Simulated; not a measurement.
**Chromium, bcc: B3LYP at the BLYP geometry**

Aim: see what exact exchange does to the levels and moments, and what it costs. The cell comes from an earlier BLYP relaxation. Exact exchange is dear, so the k-mesh is coarse, and BLYP is run on the same mesh for comparison.

Computed with an electronic-structure code (DFT, plane waves (420 eV) with PBE-made PAW files, scalar-relativistic; functionals as named at each step, unless a step says otherwise).

**1. The structure to begin with**

Symmetry: Im-3m, No. 229, cubic system. The conventional cell has a = 2.902 Å, b = 2.902 Å, c = 2.902 Å, α = 90.00°, β = 90.00°, γ = 90.00°. Around Cr (site symmetry m-3m) lie 8 Cr at 2.51 Å.

Structure file:

```
CELL_PARAMETERS angstrom
2.90209 0.00000 0.00000
0.00000 2.90209 0.00000
0.00000 0.00000 2.90209
ATOMIC_POSITIONS crystal
Cr 0.00000 0.00000 0.00000
Cr 0.50000 0.50000 0.50000
```

Starting moments (μB): +1.16, -1.16.

**2. BLYP on the coarse mesh**

The run with BLYP.

Input file input.yaml:

```yaml
crystal:
  lattice:
    - [2.9020902364, 0.0, 0.0]
    - [0.0, 2.9020902364, 0.0]
    - [0.0, 0.0, 2.9020902364]
  atoms:
    - { symbol: Cr, position: [0.0, 0.0, 0.0], spin: 1.164 }
    - { symbol: Cr, position: [0.5, 0.5, 0.5], spin: -1.164 }
hamiltonian:
  xc: blyp
  pseudopotentials:
    kind: paw
    paw:
      Cr: "pseudopotentials/Cr.paw"
basis:
  ecutwfc: 420
  fft_grid_basis: typed
kpoints:
  mp_grid: { grid: [6, 6, 6], shift: [0, 0, 0] }
magnetization:
  spin_polarized: true
scf:
  occupations: { method: fermi_dirac, width: 0.1 }
```

What it wrote, shortened:

```text
Warning: RAYON_NUM_THREADS=4 ignored (pool sized by the plan → 4); use --threads N
[...]
Pseudopotentials: kind: paw
Pseudopotential: Cr, paw, valence charge 14, recommended cutoff 420 eV (normal), <dir>
Functional definition: BLYP
[...]
Crystal: 2 atoms, lattice volume = 24.442 Å³
Basis set: ecut = 420 eV, 461 PW (Γ), exchange–correlation on 40×40×40 points (8 copies of the dense FFT grid, shifted against one another)
Bands: 20, of which v1, the nominal top of the filled ones, is band 14 counted from 1 (13 counted from 0)
Symmetry: 48 space group operations
Space group: Pm-3m (ITA 221), of the structure as read, at distance tolerance 2.9e-5 Å
Magnetic group: BNS 221.97 (UNI 1599), of the structure as read, at distance tolerance 2.9e-5 Å
k-points: 20 of 216
[...]
Starting moments: Σ|m| = 2.328 μB on 2 of 2 sites
Starting magnetic order: antiferromagnet; a translation exchanges its spin sublattices: spin-degenerate at every k-point
[...]
SCF iter   1: F=—  HF=-6773.599077 eV  |F-HF|=—  |Δ(HF+E_count)|=         —  Δρ=1.32e-1 (↑1.32e-1 ↓1.32e-1)  dr2=9.66e0  dr2_m=1.23e0  M=0.000 μB ∫|m|=0.374 μB  β_m=0.30  ethr=3.10e-3  ⟨swp⟩=4.0  Hψ=1386  notcnv=0
[...]
SCF iter  14: F=-6769.206762 eV  HF=-6769.206762 eV  |F-HF|=2.73e-12  |Δ(HF+E_count)|=  1.27e-11  Δρ=2.13e-8 (↑2.13e-8 ↓2.13e-8)  dr2=1.66e-14  dr2_m=9.29e-14  M=0.000 μB ∫|m|=2.321 μB  ethr=1.00e-12  ⟨swp⟩=1.0  Hψ=884  notcnv=0
[...]
SCF converged after 14 iterations
Magnetization: 0.0000 μB (14.0000 up, 14.0000 down)
Absolute magnetization: 2.3207 μB (∫|ρ↑−ρ↓|, with the PAW one-centre terms)
Spin contamination: 0.4783 ħ² per cell (⟨S²⟩ above its minimum at these occupations)
Per-site moments (μB) at R_I (Å): [(1.085777585408331, 1.0367295958788396), (-1.085777585408331, 1.0367295958788396)]
Free energy (F): -6769.206762 eV
[...]
E sigma→0 (E₀):  -6769.190520 eV
Entropy (-TS):   -0.032485 eV (-16.242 meV/atom)
Fermi energy:    18.670629 eV
[...]
```

Run time: 1.8 s. Hardware: 4 threads of an x86-64 CPU, shared host; peak memory 0.39 GiB.

**3. B3LYP on the coarse mesh**

The run with B3LYP.

input.yaml: that of step 2 with these lines changed.

```diff
@@ -9,3 +9,3 @@
 hamiltonian:
-  xc: blyp
+  xc: b3lyp
   pseudopotentials:
```

What it wrote, shortened:

```text
Warning: RAYON_NUM_THREADS=4 ignored (pool sized by the plan → 4); use --threads N
[...]
Pseudopotentials: kind: paw
Pseudopotential: Cr, paw, valence charge 14, recommended cutoff 420 eV (normal), <dir>
Functional definition: B3LYP
[...]
Crystal: 2 atoms, lattice volume = 24.442 Å³
Basis set: ecut = 420 eV, 461 PW (Γ), exchange–correlation on 40×40×40 points (8 copies of the dense FFT grid, shifted against one another)
Bands: 20, of which v1, the nominal top of the filled ones, is band 14 counted from 1 (13 counted from 0)
Symmetry: 48 space group operations
Space group: Pm-3m (ITA 221), of the structure as read, at distance tolerance 2.9e-5 Å
Magnetic group: BNS 221.97 (UNI 1599), of the structure as read, at distance tolerance 2.9e-5 Å
k-points: 20 of 216
[...]
Starting moments: Σ|m| = 2.328 μB on 2 of 2 sites
[...]
hybrid SCF converged: 6 outer / 45 inner (+20 warm-up), last move |dexx| = 6.46e-8 eV, tail = 2.43e-7 eV
Magnetization: 0.0000 μB (14.0000 up, 14.0000 down)
Absolute magnetization: 5.4991 μB (∫|ρ↑−ρ↓|, with the PAW one-centre terms)
Spin contamination: 2.1578 ħ² per cell (⟨S²⟩ above its minimum at these occupations)
Per-site moments (μB) at R_I (Å): [(2.5492342320272257, 1.0367295958788396), (-2.549212819044478, 1.0367295958788396)]
Free energy (F): -6765.510997 eV
Frozen-core exchange: fock
[...]
E sigma→0 (E₀):  -6765.506765 eV
Entropy (-TS):   -0.008465 eV (-4.232 meV/atom)
Fermi energy:    19.308586 eV
[...]
--- Band table (eV; the first three rows and the last of 40) ---
  k-point 0 ↑: bands = ["-58.7440", "-55.5543", "-28.9216", "-28.9216", "-28.9216", "-25.4993", "-25.4993", "-25.4993", "9.5350", "13.6013", "13.6013", "16.0905", "16.0905", "16.0905", "21.3751", "21.3751", "22.9084", "22.9084"]
[...]
  guard bands above this table: 2 of the run's 20 bands. The solve was not asked for them (output.publish_guard_bands: true or output.eigenvalues: true publishes all)
```

Run time: 35 s. Hardware: 4 threads of an x86-64 CPU, shared host; peak memory 0.95 GiB.

**4. Side by side**

| functional | gap on the mesh | Fermi energy (eV) | magnetic state | SCF cycles | exchange loops | CPU time |
| --- | --- | --- | --- | --- | --- | --- |
| BLYP | none (levels filled in part) | 18.671 | antiferromagnetic, up to 1.09 μB per atom | 14 | - | 4.6 s |
| B3LYP | none (levels filled in part) | 19.309 | antiferromagnetic, up to 2.55 μB per atom | 65 | 6 | 2 min |

**5. Results**

| quantity | value |
| --- | --- |
| BLYP: gap | none (levels filled in part) |
| BLYP: magnetic state | antiferromagnetic, up to 1.09 μB per atom |
| B3LYP: gap | none (levels filled in part) |
| B3LYP: magnetic state | antiferromagnetic, up to 2.55 μB per atom |
| B3LYP: SCF cycles, exchange loops | 65, 6 |
| B3LYP: CPU time over that of BLYP | 27 |

Neither BLYP nor B3LYP shows a clean gap on this mesh. The largest moment goes from 1.09 to 2.55 μB; exact exchange favours larger moments in itinerant magnets. B3LYP cost 27 times the CPU time of BLYP. The exchange operator of B3LYP was renewed in 6 outer loops. Absolute energies differ from functional to functional, by eV per atom at times, and say nothing by themselves. Real chromium orders in an incommensurate spin-density wave, which a small cell only mimics.
